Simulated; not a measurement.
# Relative stability

Two relaxed structures of C3H4N (charge +1), singlet (PBE0-D4/def2-TZVP; forces vanish, vibrations not checked).

A:

```
8
angstrom
C 0.1047 0.8011 -0.4846
N 0.6224 1.4949 -1.2295
C -0.5494 -0.0307 0.4340
C -0.0747 -1.2549 0.6911
H 1.0796 2.1060 -1.8866
H -1.4373 0.3876 0.8988
H 0.8150 -1.6466 0.2113
H -0.5858 -1.8928 1.4029
```

B:

C1  (0.640, 1.541, -1.266)
N2  (-0.102, -1.248, 0.708)
C3  (-0.509, -0.060, 0.418)
C4  (0.133, 0.771, -0.491)
H5  (1.097, 2.220, -1.958)
H6  (-1.407, 0.299, 0.920)
H7  (0.727, -1.644, 0.277)
H8  (-0.601, -1.821, 1.378)
(Å)

Basis: def2-TZVPP; cores frozen in the correlated methods. B3LYP uses VWN-RPA correlation.

(1) Which structure is lower at CCSD(T), and by how much? (Judge from chemistry; the value comes from the calculation.)

T1 diagnostic: at most 0.018.

Results:

(1) By the calculation: A, by 0.389 eV (electronic energy, against the other). By their contacts, A is C₃H₄N ([CH2][CH][C][NH]), total charge +1 and B is C₃H₄N ([CH][C][CH][NH2]), total charge +1.

All methods give the same order:

```json
{"method": "PBE-D4", "E(B) − E(A) (eV)": "0.321"}
{"method": "r2SCAN-D4", "E(B) − E(A) (eV)": "0.342"}
{"method": "PBE0-D4", "E(B) − E(A) (eV)": "0.359"}
{"method": "B3LYP-D4", "E(B) − E(A) (eV)": "0.352"}
{"method": "wB97M-V", "E(B) − E(A) (eV)": "0.381"}
{"method": "HF", "E(B) − E(A) (eV)": "0.477"}
{"method": "MP2", "E(B) − E(A) (eV)": "0.372"}
{"method": "CCSD", "E(B) − E(A) (eV)": "0.406"}
{"method": "CCSD(T)", "E(B) − E(A) (eV)": "0.389"}
```

Labels in which every atom is bracketed show which atoms are joined, not bond orders.

For scale, one of the runs: CCSD(T)/def2-TZVPP, 180 basis functions, launched by `dft run in.yaml --threads 2 --pin off --events-out ev --progress --plain --max-ram 4352MiB`. Time: 43 s of wall clock on 2 CPU threads of an Arm Neoverse V2; the host was shared. Peak host memory: 1.8 GiB.
